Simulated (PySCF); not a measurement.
Isomers of C6H12, from PySCF 2.14.0, PBE0-D3(BJ)/def2-SVP geometry optimisation, gas phase. One conformer each, no zero-point energy, no frequencies.

Question: Which isomer lies lowest at this level?
A. `[CH3:1][CH2:2]/[CH:3]=[CH:4]\[CH2:5][CH3:6]` with C1–C2–C3–C4 113°, C3–C4–C5–C6 113° (cis-3-hexene): A = 8213, B = 1550, C = 1473 MHz, dipole 0.25 D
B. `CC(=C(C)C)C` (2,3-dimethyl-2-butene): A = 4486, B = 2977, C = 1873 MHz, dipole 0.00 D
C. `[CH3:1][CH:2]([CH3:3])[CH:4]1[CH2:5][CH2:6]1` with C1–C2–C4–C5 -82°: A = 5712, B = 2604, C = 1985 MHz, dipole 0.05 D

Answer: B. That is `CC(C)=C(C)C` (2,3-dimethyl-2-butene), 4.2 kcal/mol below the next.

```csv
SMILES,mapped SMILES,E (Eh),relative (kcal/mol),relative (kJ/mol),dipole (D)
CC(C)=C(C)C,[CH3:1][C:2]([CH3:3])=[C:4]([CH3:5])[CH3:6],-235.40228,0.0,0.0,0.00
CC/C=C\CC,[CH3:1][CH2:2]/[CH:3]=[CH:4]\[CH2:5][CH3:6],-235.39560,4.2,17.5,0.25
CC(C)C1CC1,[CH3:1][CH:2]([CH3:3])[CH:4]1[CH2:5][CH2:6]1,-235.39498,4.6,19.2,0.05
```

As drawn, the lowest has a C=C bond outside aromatic rings, which the highest lacks; the highest has a three-membered ring, which the lowest lacks.

Time and hardware: 3 timed runs behind this (PBE0-D3(BJ)/def2-SVP geometry optimisation; inputs of 18 atoms) took 29 to 62 s of wall time each, on one thread of Intel Xeon 6975P-C (where recorded). Some hosts were shared with other jobs, which can slow a run.
